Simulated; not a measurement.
# SiH5 (doublet): trial inputs and their diagnosis at distance H1–H2 along a hydrogen transfer = 1.030 Å

1 input is run for SiH5 (doublet) as typed; the log has to tell whether the result can be used and what must change.

Method: the settings change from run to run; program: unnamed code, Gaussian basis.

6 further runs of the same task are left out: 1 for a mislabelled method, 5 that didn't finish.

## (1) The system

The geometry derives from fragments relaxed apart (PBE0/def2-TZVP) and kept rigid, so it is no stationary point. A hydrogen atom is moved between rigid fragments.

6 atoms, charge 0, spin multiplicity 2.

Atoms are counted from 1 here; the program's logs count them from 0.

Bond lengths: H2–Si3 1.488 Å, Si3–H4 1.486 Å, Si3–H5 1.486 Å, Si3–H6 1.486 Å. Angles: H2–Si3–H4 107.6°, H2–Si3–H5 107.6°, H2–Si3–H6 107.6°, H4–Si3–H5 111.3°, H4–Si3–H6 111.3°, H5–Si3–H6 111.3°.

## (2) Input 1

in.yaml reads:

```yaml
crystal:
  periodic: [false, false, false]
  atoms:
    - {symbol: H, position_ang: [-2.437180, 0.000000, -0.000002]}
    - {symbol: H, position_ang: [-1.407180, 0.000000, -0.000001]}
    - {symbol: Si, position_ang: [0.080820, 0.000000, 0.000000]}
    - {symbol: H, position_ang: [0.530794, -1.416253, 0.000001]}
    - {symbol: H, position_ang: [0.530794, 0.708126, -1.226511]}
    - {symbol: H, position_ang: [0.530793, 0.708127, 1.226511]}
basis:
  gaussian: {orbitals: "6-31++G**"}
magnetization: {spin_polarized: false, initial_magnetization: 1}
correlation: {method: fic_mrcisd_q, electrons: valence, active_space: {window: {electrons: 3, orbitals: 3}, states: [{multiplicity: 2, weights: []}]}}
```

On the command line:

```console
$ dft run in.yaml --threads 1 --pin off --events-out ev --progress --plain --max-ram 2393MiB
```

The log of the run:

```text
Error: set 0 has no weights, but each of its states needs one positive weight
```

Wall time 0.03 s (1 thread of Arm Neoverse V1, shared host).

What is wrong: The run was refused. The list of states asked for (weights, spin or count) can't be met. Fix: mend what the message names.

## (3) How the runs ended

| input | level | ended | cause | time |
| --- | --- | --- | --- | --- |
| 1 | MRCISD+Q(3,3)/6-31++G** | refused | the list of states asked for (weights, spin or count) can't be met | 0.03 s |

1 refused.
